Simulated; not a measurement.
A made-up structure of C3H3O (charge -1), singlet:

| atom | x (Å) | y (Å) | z (Å) |
| --- | --- | --- | --- |
| O1 | 1.7989 | -1.3286 | 0.3516 |
| C2 | -0.5211 | -0.6618 | 0.3133 |
| C3 | 0.7257 | -0.5462 | -0.1220 |
| C4 | -0.0629 | 0.7362 | -0.1365 |
| H5 | 1.6995 | -0.9546 | -0.3564 |
| H6 | 0.1157 | 1.5243 | 0.6157 |
| H7 | -0.4436 | 1.1611 | -1.0817 |

It is relaxed with PBE-D4/def2-SVPD and then PBE0-D4/def2-TZVPD. Atoms count as bonded within 1.22 times the sum of their covalent radii (H–H: 0.88 Å). The end point is not checked to be a true minimum.

**Question.** Does its bonding change? (Judge from chemistry; the calculation decides.)

**Answer.** Computed: Yes. Formed: none; broken: C3–H5.

Where it ends: The first stage lowers the energy by 5.00 eV in 18 steps. It ends as C₃H₃O ([OH][C]1[C][CH2]1), total charge -1:
O1  (1.571, -1.388, -0.006)
C2  (-0.811, -0.595, 0.555)
C3  (0.424, -0.624, 0.147)
C4  (-0.011, 0.716, -0.119)
H5  (2.208, -0.791, -0.405)
H6  (0.247, 1.562, 0.537)
H7  (-0.315, 1.051, -1.123)
(Å)

Labels in which every atom is bracketed show which atoms are joined, not bond orders.

For scale, one of the runs: PBE0-D4/def2-TZVPD relaxation, 178 basis functions, launched by `dft run in.yaml --threads 2 --pin off --events-out ev --progress --plain --max-ram 4352MiB`. Hardware: 2 CPU threads of an Arm Neoverse V2, shared host. Wall time about 25 s.
